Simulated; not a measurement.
The input, for the program:

```yaml
crystal:
  periodic: [false, false, false]
  atoms:
    - {symbol: C, position_ang: [0.000000, -0.784833, 0.780179]}
    - {symbol: N, position_ang: [0.000000, 0.409287, 1.114041]}
    - {symbol: Si, position_ang: [0.000000, 0.098619, -0.960690]}
    - {symbol: H, position_ang: [0.000000, 0.916592, 1.991118]}
basis:
  gaussian: {orbitals: "6-31G*"}
total_charge: 1
magnetization: {spin_polarized: false, initial_magnetization: 3}
hamiltonian: {xc: {name: PBE}}
correlation: {method: ccsd_t, electrons: outside_noble_gas}
```

```sh
$ dft run in.yaml --threads 1 --pin off --events-out ev --progress --plain --max-ram 2393MiB
```

**Question.** Roughly how long does this take on 1 thread of Intel Xeon, shared host, and how much host memory?

**Answer.** 19 s wall and 0.22 GiB.

```
479 factors; integrals over basis functions are off by at most 9.2e-4 eV
mean field evaluation 1: about -10367.1178 eV, gradient 9.3e1 eV
mean field evaluation 2: about -10367.1122 eV, gradient 9.3e1 eV
mean field evaluation 4: about -10389.0170 eV, gradient 3.4e1 eV
mean field evaluation 8: about -10398.6164 eV, gradient 3.3e0 eV
mean field evaluation 16: about -10398.6727 eV, gradient 1.0e-3 eV
mean field evaluation 32: about -10397.8647 eV, gradient 2.2e0 eV
mean field evaluation 64: about -10336.9433 eV, gradient 3.5e1 eV
mean field -10398.67267737 eV, -382.1441724199 hartree, gradient 8.6e-6 eV, S^2 3.750000; 4 other end points of the search recorded, 0 dependent functions left out
mean field evaluation 96: about -10374.5621 eV, gradient 9.6e0 eV
mean field evaluation 128: about -10375.1805 eV, gradient 1.0e1 eV
mean field evaluation 160: about -10375.1015 eV, gradient 3.2e0 eV
mean field evaluation 192: about -10375.9741 eV, gradient 1.9e0 eV
7 core orbitals not correlated: weight in the atoms' cores, before any rotation towards them, 1.000 or more for the frozen orbitals, at most 0.000 for the correlated occupied ones
reference -10375.59382747 eV, -381.2960403294 hartree; 8, 5 occupied and 36, 39 virtual orbitals, 479 factors
second order -9.55835087 eV of doubles, -0.60390779 eV of singles
cycle   1  -9.42379108 eV  change    7.3e-1 eV  update   1.1e-1
cycle   2  -9.84014401 eV  change   -4.2e-1 eV  update   4.5e-2
cycle   3  -9.94499246 eV  change   -1.0e-1 eV  update   1.7e-2
cycle   4  -9.95145608 eV  change   -6.5e-3 eV  update   7.8e-3
cycle   5  -9.95634209 eV  change   -4.9e-3 eV  update   5.2e-3
cycle   6  -9.95678794 eV  change   -4.5e-4 eV  update   2.5e-3
cycle   7  -9.95720370 eV  change   -4.2e-4 eV  update   1.4e-3
cycle   8  -9.95793610 eV  change   -7.3e-4 eV  update   5.3e-4
cycle   9  -9.95784595 eV  change    9.0e-5 eV  update   2.0e-4
cycle  10  -9.95783761 eV  change    8.3e-6 eV  update   9.6e-5
cycle  11  -9.95790095 eV  change   -6.3e-5 eV  update   4.6e-5
cycle  12  -9.95786725 eV  change    3.4e-5 eV  update   2.6e-5
cycle  13  -9.95789492 eV  change   -2.8e-5 eV  update   1.3e-5
cycle  14  -9.95788646 eV  change    8.5e-6 eV  update   7.0e-6
perturbative correction -0.52520514 eV, -0.0193009329 hartree
Total energy: -10386.07691907 eV, -381.6812868402 hartree
```
